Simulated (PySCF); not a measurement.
A run for PySCF: R-HF/3-21G on P2, a point of a bond scan (R = 1.889 Å).

```python
from pyscf import gto, scf, dft, mp
from pyscf.data.elements import chemcore

mol = gto.M(
    atom='''
    P    -0.00000000   -0.00000000   -0.94474718
    P     0.00000000    0.00000000    0.94474718
    ''',
    basis='3-21g',
    charge=0, spin=0, verbose=3, max_memory=1800)
mf = scf.RHF(mol)
mf.conv_tol = 1e-8
mf.max_cycle = 100
mf.kernel()
if not mf.converged:
    mf = mf.newton().run(mf.mo_coeff, mf.mo_occ)
```

Output:

```
converged SCF energy = -677.976073387533
```

Self-consistency was reached.

Cost: about 0.07 core-seconds (a rough figure).
